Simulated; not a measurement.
Relaxing Zr3In

Level of theory: DFT PBE, scalar-relativistic, plane waves, PAW. Cutoff 420 eV, Γ-centred k mesh, Gaussian smearing, no spin polarisation in the final step.

Zr3In was placed on the BiF3 (D0_3) structure type (Fm-3m, No. 225), with In in place of Bi, Zr in place of F, at a guessed volume.

```yaml
crystal:
  lattice:
    - [0.00000, 3.62056, 3.62056]
    - [3.62056, 0.00000, 3.62056]
    - [3.62056, 3.62056, 0.00000]
  atoms:
    - { symbol: Zr, position: [0.50000, 0.50000, 0.50000] }
    - { symbol: Zr, position: [0.25000, 0.25000, 0.25000] }
    - { symbol: Zr, position: [0.75000, 0.75000, 0.75000] }
    - { symbol: In, position: [0.00000, 0.00000, 0.00000] }
```

Cell and atoms relax at zero pressure; the relaxation can't lower the symmetry of the start. After a coarse first stage the cell is made exact in the group found at 0.06 Å.

Formation energies are uncorrected and refer to the elements' standard structures at the same level.

**Question.** Which crystal results?

**Answer.** It keeps Fm-3m (No. 225). The result has the BiF3 (D0_3) structure. Conventional cell: a = 7.104 Å. Zr on Wyckoff site b (1 atom of the primitive cell) is coordinated by 8 Zr at 3.08 Å and 6 In at 3.55 Å; around Zr on Wyckoff site c (2 atoms of the primitive cell) lie 4 In at 3.08 Å, 4 Zr at 3.08 Å and 6 Zr at 3.55 Å; In has 8 Zr at 3.08 Å and 6 Zr at 3.55 Å.

Space group Fm-3m (No. 225). a = 7.104 Å, b = 7.104 Å, c = 7.104 Å, α = 90.00°, β = 90.00°, γ = 90.00°
| atom | site | symmetry | x | y | z |
| --- | --- | --- | --- | --- | --- |
| Zr | 4b | m-3m | 0.5000 | 0.0000 | 0.0000 |
| Zr | 8c | -43m | 0.2500 | 0.7500 | 0.7500 |
| In | 4a | m-3m | 0.0000 | 0.0000 | 0.0000 |

**Question.** What are its volume, energy, density and gap?

**Answer.** The volume per atom is 22.40 Å³ and the density is 7.20 g/cm³. The energy over the elements is -0.09 eV/atom and the gap on the 10×10×10 mesh is 0 eV (a metal).

The final run used a 10×10×10 mesh on its 4-atom cell and 0.10 eV smearing. For metals, differences of a few meV/atom aren't resolved. Symmetry constrained the relaxation, so the result can be a saddle point.

Timing: 5 timed runs behind this took 1.3 to 31 s of wall time each (median 11 s), on one thread (processor not recorded). Among them: PBE single point, 1.3 s; PBE cell relaxation (2 runs), 7.2 to 14 s each. The times give a sense of scale, and aren't a controlled comparison. The program was a development build.
